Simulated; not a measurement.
Geometry (Å), basis def2-QZVPP:
```xyz
3

P     -0.00495    -0.00316     0.11663
H      0.03812     1.04938    -0.84688
H      0.03608    -1.00203    -0.90250
```

Output of a run of the program:

```
Functional definition: PBE0
integrals: 0.02 GiB planned
506 factors; their error is unknown
mean field: 0.32 GiB planned
mean field evaluation 1: about -9306.4578 eV, gradient 1.4e1 eV
mean field evaluation 2: about -9306.8808 eV, gradient 6.9e0 eV
mean field evaluation 4: about -9306.9488 eV, gradient 6.8e-2 eV
mean field evaluation 8: about -9306.9649 eV, gradient 8.7e-4 eV
mean field -9306.96487956 eV, -342.0246508365 hartree, gradient 3.7e-6 eV, S^2 0.000000; 0 other end points of the search recorded, 0 dependent functions left out
reference -9306.96490322 eV, -342.0246517060 hartree; 8, 8 occupied and 122, 122 virtual orbitals, 506 factors
Total energy: -9306.96490322 eV, -342.0246517060 hartree
```

Question: Write an input that produces this run.

Answer: Several could match; the one computed here: 
```yaml
crystal:
  periodic: [false, false, false]
  atoms:
    - {symbol: P, position_ang: [-0.00494663, -0.00315703, 0.11662516]}
    - {symbol: H, position_ang: [0.03811855, 1.04938416, -0.84687971]}
    - {symbol: H, position_ang: [0.03608089, -1.00202865, -0.90249773]}
basis:
  gaussian:
    orbitals: def2-QZVPP.json
hamiltonian:
  xc: {name: PBE0}
total_charge: 1
``` A basis named .json is the Basis Set Exchange file of that set.

Keys are those of the program.
